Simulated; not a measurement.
For 1T (CdI2-type) ZrTe₂, r²SCAN (PAW) gives:

lattice constant a: 4.023 Å
c axis length: 6.956 Å
enthalpy of formation: -1.070 eV/atom

### Question
What does HSE06 (PAW) give for the same quantities?

### Answer

- lattice constant a: 3.986 Å (falls by 0.9 %)
- lattice parameter c: 7.064 Å (rises)
- formation enthalpy: -1.071 eV/atom (moves by -0.001 eV/atom)

Changes are worked out from the printed values.

Unless a cell is named, each level is at its own relaxed cell (r²SCAN 32.50, HSE06 32.41 Å³/atom). The HSE06 cell is still under a slight pressure (0.02 GPa), and a fit of pressure against volume puts its equilibrium at 32.59 Å³/atom, so these volumes don't settle which level gives the larger cell, and c is soft.

Levels without +SOC leave out spin–orbit coupling, which shifts energies and cells of such heavy elements.

Caveats: an element that serves as reference has a cell well above its measured volume (tellurium; r²SCAN, HSE06); the cell comes from a level without a dispersion term, which matters for the spacing of layers, chains or molecules (r²SCAN, HSE06); the relaxation could not lower the start's symmetry, so the cell can be a saddle point above a distorted one (r²SCAN, HSE06). The program's density-functional and Hartree–Fock values are scalar-relativistic unless marked +SOC, with PAW data made under PBE.
